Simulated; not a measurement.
**SbH, singlet: reading a ladder of total energies**

Geometry: a point of a stretch scan, not a stationary point.

```
atom   x (Å)   y (Å)   z (Å)
  Sb  0.0000  0.0000  0.0000
   H  0.0000  0.0000  2.3850
```

Basis def2-SVP with its core potentials. Only valence electrons are correlated (noble-gas cores and the filled d shells of p-block atoms frozen), which leaves 6 electrons in 22 orbitals. R marks a restricted (for open shells ROHF) determinant. No spin–orbit coupling is included; scalar relativity enters through the core potentials alone.

Full CI is exact within this basis and frozen core; it isn't the basis-set limit.

The determinant fills πx and πy unequally, so it is a mixture of Σ and Δ, which weighs on every level built on one determinant.

Runs differ by some tens of microhartree through their thresholds, so steps under 0.03 kcal/mol mean nothing.

| level | total energy (hartree) |
| --- | --- |
| RHF | -239.706674 |
| RMP2 | -239.785604 |
| RCCSD | -239.820322 |
| RCCSD(T) | -239.826779 |
| RCCSDT* | -239.830828 |
| RCCSDT(Q)* | -239.831285 |
| RCCSDTQ* | -239.831148 |
| full CI | -239.831164 |

**Question.** What is the correlation energy at full CI, and what share of it do RMP2 and RCCSDT recover?

**Answer.** E(corr) = -239.831164 − (-239.706674) = -0.124490 hartree = -3.388 eV. RMP2: -0.078930 / -0.124490 = 63.40 %. RCCSDT: -0.124154 / -0.124490 = 99.73 %.

**Question.** By how many kcal/mol does RCCSD(T) miss full CI (1 hartree = 627.509 kcal/mol), and which steps make up the rest?

**Answer.** -239.826779 − (-239.831164) = 0.004385 hartree = 2.75 kcal/mol. Steps: RCCSDT − RCCSD(T) = -2.54, RCCSDT(Q) − RCCSDT = -0.29, RCCSDTQ − RCCSDT(Q) = 0.09, full CI − RCCSDTQ = -0.01 kcal/mol. With more than one leading determinant such errors change with state and geometry, and needn't cancel in differences.

An asterisk marks runs whose energy the program itself flagged as in doubt.

Timing: 24 timed runs behind this (inputs of 2 atoms) needed 0.54 to 9.5 s of wall time each (median 2.1 s), on one thread of Arm Neoverse V1. Of these: CCSD(T)/def2-SVP (2 runs), 1 to 3.7 s each; CCSDT(Q)/def2-SVP (2 runs), 1.7 to 7.5 s each; CCSDTQ/def2-SVP, 7 s. Launch command: `dft run in.yaml --threads 1 --pin off --events-out ev --progress --plain --max-ram 2393MiB`. The times give a sense of scale, and aren't a controlled comparison. The hosts were shared with other jobs. The program was a development build.
